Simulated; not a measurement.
Molecule: 1,2,3,4-tetrahydro-1,4-disiline, C4H10Si2 (charge 0, singlet). SMILES: C1=C[SiH2]CC[SiH2]1
Structure (B3LYP-D3(BJ)/def2-TZVP minimum search):
```
C
H 1 1.0938
H 1 1.0948 2 106.06
C 1 1.5453 2 110.88 3 -119.63
H 4 1.0938 1 110.88 2 52.24
H 4 1.0948 5 106.06 1 119.63
Si 1 1.8817 2 109.33 3 116.42
H 7 1.4849 1 111.15 2 -70.25
H 7 1.4871 8 107.41 1 -120.78
C 7 1.8718 8 109.30 9 -118.79
C 10 1.3417 7 124.64 8 -133.02
H 10 1.0904 11 117.99 7 -178.99
H 11 1.0904 10 117.99 12 -0.61
Si 11 1.8718 13 117.37 10 -179.06
H 14 1.4849 11 109.30 13 45.98
H 14 1.4871 15 107.41 11 118.79
```
Charge 0, spin multiplicity 1.


Wanted: enthalpy of formation at 298 K (from the atomisation energy, B3LYP-D3(BJ)/def2-TZVP harmonic zero-point and thermal terms from the program, and the atoms' enthalpies of formation in the G2/97 table, which holds older values for B and Si; no spin-orbit terms, and no core term in the frozen-core levels), in kcal/mol. Correlated levels leave the core frozen unless marked. UHF or UKS for open shells. No spin-orbit coupling. Non-relativistic. The coupled-cluster limit lacks core correlation, which all-electron functionals hold. CBS marks a two-point X^-3 extrapolation of the correlation energy; Hartree-Fock from the larger set. The bracket is a focal-point correction in the basis named.

```
level                                                                             program  enthalpy of formation at 298 K (kcal/mol)
-------------------------------------------------------------------------  --------------  -----------------------------------------
HF/cc-pV(T+d)Z                                                                    unnamed                                      373.3
PBE-D4/def2-TZVPD                                                         unnamed + dftd4                                        1.4
B3LYP/def2-TZVPD                                                                  unnamed                                       36.5
PBE0/def2-SVP                                                                     unnamed                                       16.0
PBE0-D3(BJ)/def2-TZVPD                                                    unnamed + dftd3                                       13.3
r2SCANh/def2-TZVPD                                                                unnamed                                       24.1
CAM-B3LYP-D3(BJ)/def2-TZVPD                                               unnamed + dftd3                                       14.9
B2PLYP/def2-TZVPD                                                                 unnamed                                       41.0
RPA@PBE/cc-pV(Q+d)Z                                                               unnamed                                       95.8
MP2/cc-pV(D+d)Z                                                                   unnamed                                      112.7
MP2/aug-cc-pV(T+d)Z                                                               unnamed                                       34.2
RI-MP2/aug-cc-pV(T+d)Z                                                            unnamed                                       34.4
SCS-MP2/aug-cc-pV(D+d)Z                                                           unnamed                                      105.0
SCS-MP2/aug-cc-pV(T+d)Z                                                           unnamed                                       35.2
CCSD/6-31G*                                                                       unnamed                                      168.2
CCSD/CBS(cc-pV(T+d)Z,cc-pV(Q+d)Z)                                                 unnamed                                       38.9
CCSD(T)/STO-3G                                                                    unnamed                                     -136.0
CCSD(T)/cc-pV(T+d)Z                                                               unnamed                                       54.2
CCSD(T)/cc-pVTZ                                                                   unnamed                                       58.0
RI-MP2/CBS(aug-cc-pV(T+d)Z,aug-cc-pV(Q+d)Z)+[CCSD(T)-MP2]/aug-cc-pV(T+d)Z         unnamed                                       17.4
CCSD(T)/CBS(cc-pV(T+d)Z,cc-pV(Q+d)Z)                                              unnamed                                       18.0
```
